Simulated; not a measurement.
The input, for the program:

```yaml
crystal:
  periodic: [false, false, false]
  atoms:
    - {symbol: C, position_ang: [0.023026, 0.012154, 0.002804]}
    - {symbol: H, position_ang: [0.222801, 0.770520, 0.762377]}
    - {symbol: H, position_ang: [-0.439427, -0.756941, 0.754425]}
    - {symbol: H, position_ang: [-0.344342, 0.679060, -0.728481]}
    - {symbol: H, position_ang: [0.286592, -0.837471, -0.821728]}
basis:
  gaussian: {orbitals: cc-pVDZ}
total_charge: 1
magnetization: {spin_polarized: false, initial_magnetization: 2}
correlation: {method: fic_mrcisd_q_relaxed, electrons: outside_noble_gas, active_space: {window: {electrons: 7, orbitals: 5}, states: [{multiplicity: 2, weights: [1, 0.5]}], root: 1}}
```

```sh
$ dft run in.yaml --threads 1 --pin off --events-out ev --progress --plain --max-ram 2393MiB
```

One thing in this input was set wrong on purpose, beside settings that are merely unusual. What is the gravest fault, and what does the program do?

Multiplicity of wrong parity. How the run ends: refused.
```
Error: a molecule whose nuclei and cores have a total charge of 10 cannot have a net charge of 1 together with 2 unpaired electrons
```

Run time: the run behind this (5 atoms in its input) lasted 0.03 s of wall time on one thread of Arm Neoverse V1. The host was shared, and the program was a development build.
